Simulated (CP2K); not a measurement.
# BLYP-D3(BJ)/DZVP-MOLOPT-SR-GTH (core potential) run of Si2H6 (disilane)

Aim: the energy change on altering one bond length of Si2H6 (disilane) at BLYP-D3(BJ)/DZVP-MOLOPT-SR-GTH (core potential), from 2 runs. 

Program for the calculation: CP2K 2026.2.

2 further runs of the same task are left out: 1 that didn't finish, 1 set aside as unsound or not needed.

**1. The system as given**

Si2H6: 8 atoms, total charge 0, spin state singlet. As SMILES, `[SiH3][SiH3]`. The shape is that of a PBE0-D4/def2-TZVP optimisation.

Bond lengths: Si1–Si2 2.338 Å, Si1–H3 1.488 Å, Si1–H4 1.488 Å, Si1–H5 1.488 Å, Si2–H6 1.488 Å, Si2–H7 1.488 Å, Si2–H8 1.488 Å. Some angles: Si1–Si2–H6 110.3°, Si1–Si2–H7 110.3°, Si1–Si2–H8 110.3°, Si2–Si1–H3 110.3°, Si2–Si1–H4 110.3°, Si2–Si1–H5 110.3°, H6–Si2–H7 108.7°, H6–Si2–H8 108.7°, H7–Si2–H8 108.7°, H3–Si1–H4 108.7°.

**2. A single-point energy at BLYP-D3(BJ)/DZVP-MOLOPT-SR-GTH (core potential)**

molecule.xyz reads:

```xyz
8

Si    -0.340500     0.490200    -1.004900
Si     0.363500    -0.504400     0.991000
H      0.833900     0.948200    -1.794900
H     -1.112900    -0.483900    -1.821900
H     -1.208000     1.664100    -0.717900
H      1.139000     0.468600     1.806300
H      1.228100    -1.680500     0.704000
H     -0.811000    -0.959200     1.782600
```

run.inp reads:

```
&GLOBAL
  PROJECT run
  RUN_TYPE ENERGY
  PRINT_LEVEL MEDIUM
&END GLOBAL
&FORCE_EVAL
  METHOD Quickstep
  &DFT
    BASIS_SET_FILE_NAME BASIS_MOLOPT
    POTENTIAL_FILE_NAME GTH_POTENTIALS
    # Quickstep
    &QS
      METHOD GPW
      EPS_DEFAULT 1.0E-10
    &END QS
    # real-space grids
    &MGRID
      CUTOFF 400
      REL_CUTOFF 50
      NGRIDS 4
    &END MGRID
    # isolated system
    &POISSON
      PERIODIC NONE
      POISSON_SOLVER MULTIPOLE
    &END POISSON
    # SCF settings
    &SCF
      SCF_GUESS ATOMIC
      EPS_SCF 1.0E-06
      MAX_SCF 150
      ADDED_MOS 10
      &DIAGONALIZATION
        ALGORITHM STANDARD
      &END DIAGONALIZATION
      &MIXING
        METHOD DIRECT_P_MIXING
        ALPHA 0.4
      &END MIXING
    &END SCF
    # functional
    &XC
      &XC_FUNCTIONAL BLYP
      &END XC_FUNCTIONAL
      &VDW_POTENTIAL
        POTENTIAL_TYPE PAIR_POTENTIAL
        &PAIR_POTENTIAL
          TYPE DFTD3(BJ)
          PARAMETER_FILE_NAME dftd3.dat
          REFERENCE_FUNCTIONAL BLYP
          R_CUTOFF 15
        &END PAIR_POTENTIAL
      &END VDW_POTENTIAL
    &END XC
    &PRINT
      &MOMENTS
        PERIODIC F
        REFERENCE COM
        MAX_MOMENT 1
      &END MOMENTS
      &MO ON
        ENERGIES T
        OCCUPATION_NUMBERS T
        NDIGITS 6
        &EACH
          QS_SCF 0
        &END EACH
        ADD_LAST NUMERIC
      &END MO
      &HIRSHFELD OFF
      &END HIRSHFELD
    &END PRINT
  &END DFT
  &SUBSYS
    # box in angstrom
    &CELL
      ABC 9.4 10.3 10.6
      PERIODIC NONE
    &END CELL
    &TOPOLOGY
      COORD_FILE_NAME molecule.xyz
      COORD_FILE_FORMAT XYZ
      &CENTER_COORDINATES
      &END CENTER_COORDINATES
    &END TOPOLOGY
    &KIND Si
      BASIS_SET DZVP-MOLOPT-SR-GTH-q4
      POTENTIAL GTH-BLYP-q4
    &END KIND
    &KIND H
      BASIS_SET DZVP-MOLOPT-SR-GTH-q1
      POTENTIAL GTH-BLYP-q1
    &END KIND
  &END SUBSYS
&END FORCE_EVAL
```

On the command line:

```bash
$ OMP_NUM_THREADS=1 cp2k.psmp -i run.inp -o run.out
```

Output:

```text
CP2K| version string:                                       CP2K version 2026.2
[...]
 GLOBAL| Method name                                                        CP2K
[...]
 GLOBAL| Run type                                                         ENERGY
[...]
 DFT| Spin restricted Kohn-Sham (RKS) calculation                            RKS
 DFT| Multiplicity                                                             1
[...]
 DFT| Charge                                                                   0
[...]
 FUNCTIONAL| BECKE88:
 FUNCTIONAL| LYP:
[...]
 QS| Method:                                                                 GPW
[...]
 QS| Density cutoff [a.u.]:                                                200.0
[...]
 QS| Relative density cutoff [a.u.]:                                        25.0
[...]
                             - Atoms:                                          8
[...]
                             - Spherical basis functions:                     56
[...]
 Number of electrons:                                                         14
[...]
     1 P_Mix/Diag. 0.40E+00    0.8     1.17756635       -10.4567603159 -1.05E+01
[...]
    11 DIIS/Diag.  0.40E-06    0.8     0.00000062       -11.3220090603 -1.91E-10
  *** SCF run converged in    11 steps ***
[...]
  Overlap energy of the core charge distribution:               0.00000005135041
  Self energy of the core charge distribution:                -28.97882860949839
  Core Hamiltonian energy:                                      7.31655574108228
  Hartree energy:                                              14.78514459938901
  Exchange-correlation energy:                                 -4.43361824278135
  Dispersion energy:                                           -0.01126259984345
  Total energy:                                               -11.32200906030149
[...]
                     Mulliken Population Analysis
 #  Atom  Element  Kind  Atomic population                           Net charge
       1     Si       1          4.111911                             -0.111911
       2     Si       1          4.111892                             -0.111892
       3     H        2          0.962750                              0.037250
       4     H        2          0.962735                              0.037265
       5     H        2          0.962607                              0.037393
       6     H        2          0.962747                              0.037253
       7     H        2          0.962593                              0.037407
       8     H        2          0.962765                              0.037235
 # Total charge                             14.000000                 -0.000000
[...]
  Dipole moment [Debye]
    X= -0.5708134E-04 Y=  0.6196155E-04 Z=  0.7209811E-04  Total=      0.0001109
 ENERGY| Total FORCE_EVAL ( QS ) energy [hartree]            -11.322009060301490
[...]
```

Wall time 11 s (1 thread of Arm Neoverse V1, shared host); peak memory 0.82 GiB.

**3. The distorted shape**

calc.inp reads:

```
&GLOBAL
   PROJECT_NAME calc
   RUN_TYPE ENERGY
   PRINT_LEVEL MEDIUM
&END GLOBAL

&FORCE_EVAL
   METHOD QS
   &DFT
      BASIS_SET_FILE_NAME BASIS_MOLOPT
      POTENTIAL_FILE_NAME GTH_POTENTIALS
      &QS
         METHOD GPW
         EPS_DEFAULT 1.0E-10
      &END QS
      &MGRID
         CUTOFF 400
         REL_CUTOFF 50
         NGRIDS 4
      &END MGRID
      &POISSON
         PERIODIC NONE
         POISSON_SOLVER MULTIPOLE
      &END POISSON
      &SCF
         SCF_GUESS ATOMIC
         EPS_SCF 1.0E-06
         MAX_SCF 80
         ADDED_MOS 10
         &DIAGONALIZATION
            ALGORITHM STANDARD
         &END DIAGONALIZATION
         &MIXING
            METHOD DIRECT_P_MIXING
            ALPHA 0.4
         &END MIXING
      &END SCF
      &XC
         &XC_FUNCTIONAL BLYP
         &END XC_FUNCTIONAL
         &VDW_POTENTIAL
            POTENTIAL_TYPE PAIR_POTENTIAL
            &PAIR_POTENTIAL
               TYPE DFTD3(BJ)
               PARAMETER_FILE_NAME dftd3.dat
               REFERENCE_FUNCTIONAL BLYP
               R_CUTOFF 15
            &END PAIR_POTENTIAL
         &END VDW_POTENTIAL
      &END XC
      &PRINT
         &MOMENTS
            PERIODIC F
            REFERENCE COM
            MAX_MOMENT 1
         &END MOMENTS
         &MO ON
            ENERGIES T
            OCCUPATION_NUMBERS T
            NDIGITS 6
            &EACH
               QS_SCF 0
            &END EACH
            ADD_LAST NUMERIC
         &END MO
         &HIRSHFELD OFF
         &END HIRSHFELD
      &END PRINT
   &END DFT
   &SUBSYS
      &CELL
         ABC 9.7 10.7 10.6
         PERIODIC NONE
      &END CELL
      &COORD
         UNIT bohr
         Si    -0.1516354     0.2608181    -2.0616969
         Si     1.1787318    -1.6187035     1.7100075
         H      2.0676590     1.1263127    -3.5545805
         H     -1.6112599    -1.5799641    -3.6056031
         H     -2.2827892     3.1446932    -1.3566344
         H      2.6442144     0.2200000     3.2507012
         H      2.8125890    -3.8412104     1.1676561
         H     -1.0407515    -2.4781509     3.2059147
      &END COORD
      &TOPOLOGY
         &CENTER_COORDINATES
         &END CENTER_COORDINATES
      &END TOPOLOGY
      &KIND Si
         BASIS_SET DZVP-MOLOPT-SR-GTH-q4
         POTENTIAL GTH-BLYP-q4
      &END KIND
      &KIND H
         BASIS_SET DZVP-MOLOPT-SR-GTH-q1
         POTENTIAL GTH-BLYP-q1
      &END KIND
   &END SUBSYS
&END FORCE_EVAL
```

On the command line:

```bash
$ OMP_NUM_THREADS=1 cp2k.psmp -i calc.inp -o calc.out
```

Output, shortened:

```text
CP2K| version string:                                       CP2K version 2026.2
[...]
 GLOBAL| Method name                                                        CP2K
[...]
 GLOBAL| Run type                                                         ENERGY
[...]
 DFT| Spin restricted Kohn-Sham (RKS) calculation                            RKS
 DFT| Multiplicity                                                             1
[...]
 DFT| Charge                                                                   0
[...]
 FUNCTIONAL| BECKE88:
 FUNCTIONAL| LYP:
[...]
 QS| Method:                                                                 GPW
[...]
 QS| Density cutoff [a.u.]:                                                200.0
[...]
 QS| Relative density cutoff [a.u.]:                                        25.0
[...]
                             - Atoms:                                          8
[...]
                             - Spherical basis functions:                     56
[...]
 Number of electrons:                                                         14
[...]
     1 P_Mix/Diag. 0.40E+00    0.9     1.18012270       -10.4185076940 -1.04E+01
[...]
    13 DIIS/Diag.  0.34E-07    0.9     0.00000003       -11.2838482514 -3.01E-12
  *** SCF run converged in    13 steps ***
[...]
  Overlap energy of the core charge distribution:               0.00000004279178
  Self energy of the core charge distribution:                -28.97882860949839
  Core Hamiltonian energy:                                      7.17996877027161
  Hartree energy:                                              14.89397250134557
  Exchange-correlation energy:                                 -4.36620370046020
  Dispersion energy:                                           -0.01275725585600
  Total energy:                                               -11.28384825140564
[...]
                     Mulliken Population Analysis
 #  Atom  Element  Kind  Atomic population                           Net charge
       1     Si       1          4.233747                             -0.233747
       2     Si       1          4.093859                             -0.093859
       3     H        2          0.954438                              0.045562
[...]
  Dipole moment [Debye]
    X=  0.9217654E-01 Y= -0.1252492E+00 Z=  0.6584151E-01  Total=      0.1688756
 ENERGY| Total FORCE_EVAL ( QS ) energy [hartree]            -11.283848251405640
[...]
```

Run time: 14 s. Hardware: 1 thread of Arm Neoverse V1, shared host; peak memory 0.87 GiB.

**4. Outcome**

At BLYP-D3(BJ)/DZVP-MOLOPT-SR-GTH (core potential):

| quantity | value |
| --- | --- |
| first shape: total energy | -11.32201 Eh |
| first shape: dipole moment | 0.00 D |
| first shape: HOMO energy | -7.04 eV |
| first shape: LUMO energy | 0.11 eV |
| first shape: HOMO–LUMO gap | 7.14 eV |
| first shape: dispersion energy | -29.57 kJ/mol |
| distorted shape: total energy | -11.28385 Eh |
| distorted shape: dipole moment | 0.17 D |
| distorted shape: HOMO energy | -6.87 eV |
| distorted shape: LUMO energy | -0.71 eV |
| distorted shape: HOMO–LUMO gap | 6.16 eV |
| distorted shape: dispersion energy | -33.49 kJ/mol |
| energy change with the Si1–H5 bond stretched from 1.488 to 1.934 Å | 1.038 eV |

With the Si1–H5 bond stretched from 1.488 to 1.934 Å the energy rises by 1.04 eV (24 kcal/mol). The first shape isn't relaxed at this level, so the change isn't measured from a minimum.
